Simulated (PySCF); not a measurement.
Molecule: SMILES FC=C1C=C1, C₄H₃F.

Mapped SMILES: `[F:1][CH:2]=[C:3]1[CH:4]=[CH:5]1` (H(Xn): hydrogen on atom n).

Spin–spin couplings on one PBE0-D3(BJ)/def2-SVP geometry, PySCF, gas phase, non-relativistic, equivalent pairs averaged; isotopes $^{19}$F, $^{13}$C, $^{1}$H; functional B3LYP.

How do the couplings (Hz) change with the basis set? Times are CPU seconds on 1 thread of an Arm Neoverse V1, shared host. Far from the basis limit: pcJ-0, 6-31G*, def2-TZVP, cc-pVTZ.

Answers


```tsv
basis set	functions	$^{1}J$(F1,C2)	$^{1}J$(C4,H(C4))	$^{1}J$(C5,H(C5))	$^{1}J$(C2,H(C2))	$^{1}J$(C2,C3)	$^{1}J$(C4,C5)	$^{1}J$(C3,C5)	core-s
pcJ-0	74	-401.3	229.2	226.4	193.8	107.4	34.7	12.9	6.2
6-31G*	76	-210.1	222.3	219.6	208.0	141.4	60.6	33.8	6.5
def2-TZVP	173	-331.4	234.7	232.7	207.8	146.3	48.7	24.1	18
cc-pVTZ	192	-300.9	232.0	230.3	196.4	172.9	72.6	35.7	20
aug-cc-pVTZ-J	290	-309.6	253.6	251.7	222.5	143.4	49.0	24.5	45
pcJ-2	327	-302.8	250.6	248.5	219.4	140.9	48.4	23.9	57
```

The Fermi-contact term samples the wavefunction at the nucleus, which is why sets with added tight s functions (names with J) are made for couplings.
